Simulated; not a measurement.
Band gap (eV) of solids that are layered or, for trigonal Se and Te, built of helical chains, at two levels: PBE (PAW), and PBEsol (plane waves, PAW).

| solid | PBE | PBEsol | shift (eV) |
|---|---|---|---|
| litharge PbO | 1.20 | 1.14 | -0.06 |
| 1T (CdI2-type) ZrSe2 | 0.24 | 0.18 | -0.06 |
| GaS (P6₃/mmc, No. 194) | 1.58 | 1.46 | -0.12 |
| trigonal Se | 1.02 | 0.97 | -0.05 |
| rhombohedral A7 As | 0.00 | 0.00 | – |
| litharge SnO | 0.06 | 0.03 | -0.03 |
| tetradymite Bi2Te3 | 0.29 | 0.24 | -0.05 |
| 1T (CdI2-type) SnS2 | 1.38 | 1.28 | -0.10 |
| trigonal Te | 0.16 | 0.12 | -0.04 |
| black phosphorus | 0.00 | 0.00 | – |

No shift is given where a gap is closed.

The shifts run from -0.12 eV to -0.03 eV, with a median of -0.06 eV.

Of 8 rows with both gaps open, PBEsol is the larger in 0 and the smaller in 8.

Database compounds that came out metallic weren't drawn.

The program's runs of these crystals have no spin polarisation.

A gap of zero means that the bands touch or overlap. Density-functional gaps are differences of (generalised) Kohn–Sham levels.

Levels without +SOC have no spin–orbit coupling; where heavier elements are present it shifts gaps, mostly down, and can invert bands. Cells: PBE at the measured cell for 6 of them, at the measured cell (atoms relaxed with PBEsol) for 4 of them; PBEsol at the measured cell for 6 of them, at the measured cell (atoms relaxed with PBEsol) for 4 of them. The program's density-functional and Hartree–Fock values are scalar-relativistic unless marked +SOC, with PAW data made under PBE.
